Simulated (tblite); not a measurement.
Species: C4H7OS (doublet state).
Geometry (GFN2-xTB, Å), atoms numbered from 1 in this order:
```xyz
13
C4H7OS angstrom
C      1.5139   -0.6059   -0.0826
C      0.6703    0.1744    0.8836
O      0.9664    0.3575    2.0327
C     -0.6184    0.7625    0.3044
C     -1.4397   -0.2231   -0.5150
S     -0.0835    2.1737   -0.6833
H      1.0631   -1.5847   -0.2392
H      2.5097   -0.7419    0.3316
H      1.5711   -0.0918   -1.0390
H     -1.2069    1.1647    1.1345
H     -0.9037   -0.5341   -1.4078
H     -2.3699    0.2483   -0.8238
H     -1.6769   -1.0991    0.0862
```

Computed with GFN2-xTB (tblite): harmonic, unscaled wavenumbers at the GFN2-xTB geometry, gas phase. Errors from tens to a few hundred cm⁻¹ against measured bands are possible. One conformer, not necessarily the lowest. Open shells enter through the occupations alone, without spin polarisation, and single modes of such species can be off by tens of per cent.

Harmonic wavenumbers (cm⁻¹): 59.4, 145.4, 163.7, 214.3, 264.0, 277.1, 471.4, 485.9, 553.6, 714.4, 787.1, 965.2, 983.1, 1011.2, 1051.9, 1079.0, 1144.9, 1183.2, 1254.8, 1359.7, 1400.0, 1440.7, 1448.4, 1480.9, 1491.1, 1772.2, 2938.7, 3019.0, 3023.3, 3035.1, 3041.6, 3051.0, 3055.7.

A = 3704, B = 2224, C = 1931 MHz; mass 103.022 u (most abundant isotopes); point group C1, symmetry number 1; spin multiplicity 2.

Task: What is the zero-point energy?

Result: ½Σν̃ = 22184 cm⁻¹ = 265.37 kJ/mol.

Task: Entropy at 273.15 K, 1 bar (ideal gas, RRHO, classical rotation)?

Result: Translation 164.84, rotation 113.57, vibration 68.74, spin (R ln 2) 5.76: S = 352.9 J/(mol K).

Task: And Cp and H(273.15 K) − H(0)?

Result: Cp = 107.46 J/(mol K), of which vibrations give 74.20 (their classical limit is 33 R = 274.4); H(273.15 K) − H(0) = 19.40 kJ/mol without the zero-point energy, 10.32 from vibrations.

Task: Which modes carry the vibrational entropy at 273.15 K?

Result: 59.4 cm⁻¹: 18.01; 145.4 cm⁻¹: 10.73; 163.7 cm⁻¹: 9.80; 214.3 cm⁻¹: 7.73; 264.0 cm⁻¹: 6.21; 277.1 cm⁻¹: 5.87 J/(mol K); the other 27 give 10.38 together.

Task: What must be added to the electronic energy to get the Gibbs energy at 273.15 K and 1 bar?

Result: ZPE + [H(273.15 K) − H(0)] − T·S = 265.37 + 19.40 − 96.40 = 188.37 kJ/mol.

Task: Blend soft modes into free rotors: weight 1/[1 + (100 cm⁻¹/ν̃)⁴] for the oscillator and the rest for a rotor with moment μB/(μ + B), μ = h/(8π²ν), B = 10⁻⁴⁴ kg m². What vibrational entropy results?

Result: 64.88 J/(mol K) in place of 68.74, which changes −T·S at 273.15 K by +1.05 kJ/mol.

Hindered rotation and anharmonicity are outside this model. Other conformers, if any are populated, would add a mixing term that is left out. The structure is chiral; the term R ln 2 for an equal mix with its mirror image is left out.

Cost: the GFN2-xTB harmonic vibrations run behind this (13 atoms in its input) took 0.29 s (wall time) on one thread of Arm Neoverse V2. The host was shared with other jobs.
